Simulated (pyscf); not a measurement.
Routes from H₂P–GeH: [singlet] + hydrogen (H₂)

Candidate steps break at most two bonds and form at most two. Each was searched with GFN2-xTB (tblite) first. Optimised with ωB97X-D3(BJ)/def2-SVP in PySCF. Energies: ωB97M-D3(BJ)/def2-TZVP, kcal/mol, from the separated reactants, singlet surface; ΔG‡ with ideal gas, 1 atm, RRHO with modes under 100 cm⁻¹ raised to 100, one conformer, R ln 2 for chiral ones without a mode under 150 cm⁻¹.

```json
[
 {"products": "PH₃ + GeH₂ [singlet]", "type": "four-centre exchange", "ΔE‡": "17.6", "ΔE": "+7.6", "ΔG‡ 298 K": "26.7", "ΔG‡ 900 K": "45.4", "ν‡ (cm⁻¹)": "1271i"},
 {"products": "H₂P–GeH₃", "type": "insertion", "ΔE‡": "18.3", "ΔE": "-34.9", "ΔG‡ 298 K": "27.6", "ΔG‡ 900 K": "46.2", "ν‡ (cm⁻¹)": "1303i"}
]
```

Row 1: On the product side the descent ends in a complex, 7.8 kcal/mol under the separated species and 14.7 kcal/mol under the saddle at ωB97X-D3(BJ)/def2-TZVP. 

Plain bond fissions and candidates not yet searched are not listed, and one of them may be faster. Each barrier is that of the saddle found; lower ones may exist. Elements up to Kr have no core potential and no relativistic terms here.
